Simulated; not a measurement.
# CH5F2N: the cost of one run

Program: an electronic-structure code, Gaussian basis. These are calculated values, not measurements.

Levels: PBE-D4, revPBE-D4, BLYP-D4, r2SCAN-D4, B97M-V, PBE0-D4, B3LYP-D4, HSE06-D4, wB97X-V, wB97M-V, B2PLYP, Hartree-Fock, MP2, CCSD, CCSD(T). The reference is CCSD(T) extrapolated to the basis limit.

Correlated methods freeze the cores. B3LYP uses VWN-RPA correlation. B2PLYP carries no dispersion term here.

176 further runs of the same task are left out: 176 set aside as unsound or not needed. Runs told in other sessions of the task aren't counted.

## 1. Where the work starts

The pair, from a GFN2-xTB docking trial: 9 atoms, charge 0, spin multiplicity 1.

Atoms are counted from 1 here; the program's logs count them from 0.

Bond lengths: N1–H2 1.013 Å, N1–H3 1.014 Å, N1–H4 1.014 Å, F5–C6 1.348 Å, C6–F7 1.353 Å, C6–H8 1.104 Å, C6–H9 1.099 Å. Angles: H2–N1–H3 107.5°, H2–N1–H4 107.4°, H3–N1–H4 107.3°, F5–C6–F7 107.5°, F5–C6–H8 109.7°, F5–C6–H9 108.3°, F7–C6–H8 109.3°, F7–C6–H9 108.4°, H8–C6–H9 113.4°.

Geometry (Å):

```xyz
9
CH5F2N
N     0.0031   -0.0093   -1.6640
H     0.9047   -0.1326   -2.1096
H    -0.5833   -0.7886   -1.9416
H    -0.4120    0.8323   -2.0473
F     0.1272    1.2150    2.0636
C     0.0659   -0.0065    1.4977
F    -1.0208   -0.6343    2.0034
H    -0.0463    0.0944    0.4037
H     0.9614   -0.5704    1.7941
```

Atoms 1 to 4 are fragment A (NH₃), the rest fragment B (CH₂F₂).

## 2. A first relaxation in a small basis

File pre/in.yaml:

```yaml
crystal:
  periodic: [false, false, false]
  atoms:
    - {symbol: N, position_ang: [0.003100, -0.009300, -1.664000]}
    - {symbol: H, position_ang: [0.904700, -0.132600, -2.109600]}
    - {symbol: H, position_ang: [-0.583300, -0.788600, -1.941600]}
    - {symbol: H, position_ang: [-0.412000, 0.832300, -2.047300]}
    - {symbol: F, position_ang: [0.127200, 1.215000, 2.063600]}
    - {symbol: C, position_ang: [0.065900, -0.006500, 1.497700]}
    - {symbol: F, position_ang: [-1.020800, -0.634300, 2.003400]}
    - {symbol: H, position_ang: [-0.046300, 0.094400, 0.403700]}
    - {symbol: H, position_ang: [0.961400, -0.570400, 1.794100]}
basis:
  gaussian: {orbitals: def2-SVP}
hamiltonian: {xc: pbe, dispersion: d4}
relax: {f_tol: 0.03, max_steps: 250}
```

The run is started by

```bash
$ dft run in.yaml --threads 4 --pin off --events-out ev --progress --plain --max-ram 9574MiB
```

**Question.** How long does this run take on 4 threads of Arm Neoverse V1, shared host?

About 5.5 s.
